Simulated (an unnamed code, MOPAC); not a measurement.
One group Y is varied and pulled off as a radical: cubic cage (HSiO1.5)7(YSiO1.5). All species are isolated molecules in the gas phase. Each species was relaxed from one start; no search for lower structures was made at this level. Strings in code marks are SMILES.

Quantity: electronic energy of homolysis of the Si–C bond to Y (relaxed doublet parts, no counterpoise, zero-point or spin–orbit term), in eV. Semi-empirical values (MOPAC) are differences of heats of formation. In def2-SVP and cc-pVDZ the basis set superposition error makes bonds too strong.

Level 1: PBE-D3(BJ)/def2-SVP (unnamed code)
Level 2: PBE0-D3(BJ)/def2-SVP // PBE-D3(BJ)/def2-SVP (unnamed code)
Level 3: AM1 // PBE-D3(BJ)/def2-SVP (MOPAC)
Level 4: PM7 // PBE-D3(BJ)/def2-SVP (MOPAC)

```csv
species,level 1,level 2,level 3,level 4
ethyl: cubic cage (HSiO1.5)7(ethylSiO1.5),4.25,___,2.14,2.88
n-butyl: cubic cage (HSiO1.5)7(n-butylSiO1.5),___,4.33,___,2.86
cyclopentyl: cubic cage (HSiO1.5)7(cyclopentylSiO1.5),4.03,4.11,1.79,2.62
methyl: cubic cage (HSiO1.5)7(methylSiO1.5),4.48,4.52,2.58,3.33
but-3-enyl: cubic cage (HSiO1.5)7(but-3-enylSiO1.5),___,___,2.16,2.95
isopropyl: cubic cage (HSiO1.5)7(isopropylSiO1.5),___,4.14,1.78,___
trifluoromethyl: cubic cage (HSiO1.5)7(trifluoromethylSiO1.5),3.97,4.02,1.34,3.71
vinyl: cubic cage (HSiO1.5)7(vinylSiO1.5),4.69,4.77,___,3.83
```

Q: Some entries are withheld; supply them.

A: 
- ethyl: cubic cage (HSiO1.5)7(ethylSiO1.5), level 2: 4.31
- n-butyl: cubic cage (HSiO1.5)7(n-butylSiO1.5), level 1: 4.27
- n-butyl: cubic cage (HSiO1.5)7(n-butylSiO1.5), level 3: 2.12
- but-3-enyl: cubic cage (HSiO1.5)7(but-3-enylSiO1.5), level 1: 4.29
- but-3-enyl: cubic cage (HSiO1.5)7(but-3-enylSiO1.5), level 2: 4.35
- isopropyl: cubic cage (HSiO1.5)7(isopropylSiO1.5), level 1: 4.06
- isopropyl: cubic cage (HSiO1.5)7(isopropylSiO1.5), level 4: 2.53
- vinyl: cubic cage (HSiO1.5)7(vinylSiO1.5), level 3: 2.94
